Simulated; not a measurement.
A run for the program: FCI/cc-pVDZ on HF, a point of a bond scan (R = 1.248 Å).

Input:
```yaml
crystal:
  periodic: [false, false, false]
  atoms:
    - {symbol: F, position_ang: [-0.00000000, -0.00000000, -0.09245145]}
    - {symbol: H, position_ang: [0.00000000, 0.00000000, 1.15564313]}
basis:
  gaussian:
    orbitals: cc-pVDZ
magnetization: {spin_polarized: false}
correlation: {method: fci, electrons: outside_noble_gas}
```

The head of its log:

```
WARN dft: RAYON_NUM_THREADS=1 ignored (pool sized by the plan → 1); use --threads N
Functional definition: HF
integrals: 0.00 GiB planned
276 factors; integrals over basis functions are off by at most 1.3e-7 eV
mean field: 0.04 GiB planned
mean field evaluation 1: about -2718.0302 eV, gradient 2.7e1 eV
mean field evaluation 2: about -2718.0303 eV, gradient 2.7e1 eV
mean field evaluation 4: about -2719.6251 eV, gradient 2.4e0 eV
mean field evaluation 8: about -2719.6524 eV, gradient 6.8e-5 eV
mean field -2719.65244091 eV, -99.9453837568 hartree, gradient 2.5e-6 eV, S^2 0.000000; 0 other end points of the search recorded, 0 dependent functions left out
1 core orbitals not correlated
reference -2719.65244091 eV, -99.9453837568 hartree; 4, 4 occupied and 14, 14 virtual orbitals, 276 factors
```

**Question.** Predict the final total energy.

**Answer.** -100.1703 hartree.
